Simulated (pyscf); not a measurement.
Elementary routes open to H₂C=C•–OH in the gas phase (doublet surface):
A. •C≡CH + water (H₂O) (C–O, C–H broken; H–O formed)
B. H₃C–C•=O (H–O broken; C–H formed)

Structures and frequencies: ωB97X-D3(BJ)/def2-SVP in PySCF.

Rank the routes by free-energy barrier at 900 K, lowest first, for ωB97M-D3(BJ)/def2-TZVP energies (ideal gas, 1 atm, RRHO with modes under 100 cm⁻¹ raised to 100, one conformer, R ln 2 for rigid chiral ones).

B (59.7 kcal/mol), A (74.2 kcal/mol)

Route B is the fastest of these, ahead of the next by 14.5 kcal/mol. The most stable products are those of B (ΔG = -31.7 kcal/mol), so kinetics and thermodynamics agree. At 298 K B is still the fastest. A: On the product side the descent ends in a complex, 6.4 kcal/mol under the separated species and 23.5 kcal/mol under the saddle at ωB97X-D3(BJ)/def2-TZVP. Under all of these lies the exit to H₂C=C=O + H• (not ranked here: cutting the O–H bond costs +15.9 kcal/mol at ωB97M-D3(BJ), and the saddle on the way lies well above the separated products). Only these routes are compared; each barrier is that of the saddle found, and lower ones may exist. C₂H has a Π state close over its Σ ground state, and the state reached was not checked.
